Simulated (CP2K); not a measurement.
# GFN1-xTB run of C3H7N (azetidine)

What is the vertical singlet–triplet gap of C3H7N (azetidine) at GFN1-xTB? 

The results are computed with CP2K 2026.2.

5 further runs of the same task are left out: 1 that didn't finish, 4 set aside as unsound or not needed.

### Step 1. The molecule

C3H7N has 11 atoms, charge 0, and is taken as a singlet. As SMILES, `C1CNC1`. The coordinates come from a PBE0-D4/def2-TZVP relaxation.

Bond lengths: C1–C2 1.537 Å, C2–N3 1.472 Å, C1–C4 1.537 Å, N3–C4 1.472 Å, C1–H5 1.090 Å, C1–H6 1.089 Å, C2–H7 1.099 Å, C2–H8 1.093 Å, N3–H9 1.012 Å, C4–H10 1.099 Å, C4–H11 1.093 Å. Some angles: C1–C2–N3 88.6°, C2–C1–C4 85.6°, C2–N3–C4 90.4°, C1–C4–N3 88.6°, C1–C2–H7 111.6°, C1–C2–H8 118.0°, N3–C2–H7 114.1°, N3–C2–H8 114.8°, C2–C1–H5 112.1°, C2–C1–H6 117.8°.

### Step 2. The energy at GFN1-xTB

The input, calc.inp:

```
&FORCE_EVAL
 METHOD QUICKSTEP
 &DFT
  CHARGE 0
  MULTIPLICITY 1
  &QS
   METHOD XTB
   EPS_DEFAULT 1.0E-10
   &XTB
    GFN_TYPE 1
    CHECK_ATOMIC_CHARGES F
   &END XTB
  &END QS
  ! cluster boundary conditions
  &POISSON
   PERIODIC NONE
   POISSON_SOLVER ANALYTIC
  &END POISSON
  &SCF
   SCF_GUESS ATOMIC
   EPS_SCF 1.0E-07
   MAX_SCF 40
   &OT ON
    MINIMIZER DIIS
    PRECONDITIONER FULL_ALL
   &END OT
   &OUTER_SCF
    EPS_SCF 1.0E-07
    MAX_SCF 5
   &END OUTER_SCF
  &END SCF
  &PRINT
   &MOMENTS
    PERIODIC F
    REFERENCE COM
    MAX_MOMENT 1
   &END MOMENTS
   &MO_CUBES
    NLUMO 1
    NHOMO -1
    WRITE_CUBE F
   &END MO_CUBES
   &HIRSHFELD OFF
   &END HIRSHFELD
  &END PRINT
 &END DFT
 &SUBSYS
  ! box in angstrom
  &CELL
   ABC [angstrom] 14.8 14.6 15.3
   PERIODIC NONE
  &END CELL
  &COORD
   C     -0.695400     0.475810    -0.497970
   C     -0.594330    -0.329730     0.806540
   N      0.647910    -0.931170     0.296130
   C      0.802540     0.175340    -0.661540
   H     -1.300640    -0.032390    -1.248690
   H     -0.999030     1.519150    -0.427920
   H     -0.450250     0.325550     1.676690
   H     -1.391130    -1.043390     1.031510
   H      1.395250    -1.041810     0.969150
   H      1.423960     1.003210    -0.293070
   H      1.161100    -0.120580    -1.650830
  &END COORD
  &TOPOLOGY
   &CENTER_COORDINATES
   &END CENTER_COORDINATES
  &END TOPOLOGY
 &END SUBSYS
&END FORCE_EVAL

&GLOBAL
 PROJECT_NAME calc
 RUN_TYPE ENERGY
 PRINT_LEVEL MEDIUM
&END GLOBAL
```

Launch:

```bash
$ OMP_NUM_THREADS=1 cp2k.psmp calc.inp > calc.out
```

Output:

```text
CP2K| version string:                                       CP2K version 2026.2
[...]
 GLOBAL| Method name                                                        CP2K
[...]
 GLOBAL| Run type                                                         ENERGY
[...]
                             - Atoms:                                         11
[...]
                             - Spherical basis functions:                     30
[...]
 Number of electrons:                                                         24
[...]
     1 OT DIIS     0.15E+00    0.0     0.04427113       -13.2500538825 -1.33E+01
[...]
     9 OT DIIS     0.15E+00    0.0     0.00000004       -13.2884716652 -6.55E-13
  *** SCF run converged in     9 steps ***
[...]
 TB_DIPOLE| Moment [Debye]          0.02881681       0.83293655       0.31397917
 TB_DIPOLE| Derivative [a.u.]       0.00000000       0.00000000       0.00000000
[...]
 ENERGY| Total FORCE_EVAL ( QS ) energy [hartree]            -13.288471665186229
[...]
```

Wall time 0.32 s (1 thread of Arm Neoverse V2, shared host).

### Step 3. The triplet at the same level

The input, molecule.inp:

```
&GLOBAL
  PROJECT molecule
  RUN_TYPE ENERGY
  PRINT_LEVEL MEDIUM
&END GLOBAL

&FORCE_EVAL
  METHOD Quickstep
  &DFT
    CHARGE 0
    MULTIPLICITY 3
    UKS T
    ! Quickstep
    &QS
      METHOD XTB
      EPS_DEFAULT 1.0E-10
      &XTB
        GFN_TYPE 1
        CHECK_ATOMIC_CHARGES F
      &END XTB
    &END QS
    &POISSON
      PERIODIC NONE
      POISSON_SOLVER ANALYTIC
    &END POISSON
    &SCF
      SCF_GUESS ATOMIC
      EPS_SCF 1.0E-07
      MAX_SCF 40
      &OT ON
        MINIMIZER DIIS
        PRECONDITIONER FULL_ALL
      &END OT
      &OUTER_SCF
        EPS_SCF 1.0E-07
        MAX_SCF 5
      &END OUTER_SCF
    &END SCF
    ! extra output
    &PRINT
      &MOMENTS
        PERIODIC F
        REFERENCE COM
        MAX_MOMENT 1
      &END MOMENTS
      &MO_CUBES
        NLUMO 1
        NHOMO -1
        WRITE_CUBE F
      &END MO_CUBES
      &HIRSHFELD OFF
      &END HIRSHFELD
    &END PRINT
  &END DFT
  &SUBSYS
    ! box in angstrom
    &CELL
      ABC [angstrom] 14.8 14.6 15.3
      PERIODIC NONE
    &END CELL
    &COORD
      C     -0.695400     0.475810    -0.497970
      C     -0.594330    -0.329730     0.806540
      N      0.647910    -0.931170     0.296130
      C      0.802540     0.175340    -0.661540
      H     -1.300640    -0.032390    -1.248690
      H     -0.999030     1.519150    -0.427920
      H     -0.450250     0.325550     1.676690
      H     -1.391130    -1.043390     1.031510
      H      1.395250    -1.041810     0.969150
      H      1.423960     1.003210    -0.293070
      H      1.161100    -0.120580    -1.650830
    &END COORD
    &TOPOLOGY
      &CENTER_COORDINATES
      &END CENTER_COORDINATES
    &END TOPOLOGY
  &END SUBSYS
&END FORCE_EVAL
```

Launch:

```bash
$ OMP_NUM_THREADS=1 cp2k.psmp -i molecule.inp > molecule.out 2>&1
```

Output:

```text
CP2K| version string:                                       CP2K version 2026.2
[...]
 GLOBAL| Method name                                                        CP2K
[...]
 GLOBAL| Run type                                                         ENERGY
[...]
                             - Atoms:                                         11
[...]
                             - Spherical basis functions:                     30
[...]
 Number of electrons:                                                         13
[...]
     1 OT DIIS     0.15E+00    0.0     0.01623391       -12.9666671144 -1.30E+01
[...]
    34 OT DIIS     0.15E+00    0.0     0.00000009       -12.9873174331 -2.21E-11
  *** SCF run converged in    34 steps ***
[...]
 TB_DIPOLE| Moment [Debye]          0.52926499       0.02561819       0.56137279
 TB_DIPOLE| Derivative [a.u.]       0.00000000       0.00000000       0.00000000
[...]
 ENERGY| Total FORCE_EVAL ( QS ) energy [hartree]            -12.987317433114777
[...]
```

Wall time 1.6 s (1 thread of Arm Neoverse V2, shared host).

### Step 4. What came out

Level: GFN1-xTB.

| quantity | value |
| --- | --- |
| singlet: total energy | -13.28847 Eh |
| singlet: dipole moment (from atomic charges alone) | 0.89 D |
| singlet: HOMO energy | -10.72 eV |
| singlet: dispersion energy | -7.64 kJ/mol |
| triplet: total energy | -12.98732 Eh |
| triplet: dipole moment (from atomic charges alone) | 0.77 D |
| triplet: HOMO energy (highest over α and β) | -3.30 eV |
| triplet: dispersion energy | -7.64 kJ/mol |
| vertical energy of the triplet above the singlet | 8.195 eV |

The method runs without spin polarisation, so open shells lack the exchange term that lowers high spin: such gaps come out too high and can have the wrong sign. At this shape the triplet lies 8.19 eV (189 kcal/mol) above the singlet. The dipole (singlet) comes from point charges on the atoms alone, without atomic dipoles, so it is partial. The dipole (triplet) comes from point charges on the atoms alone, without atomic dipoles, so it is partial.
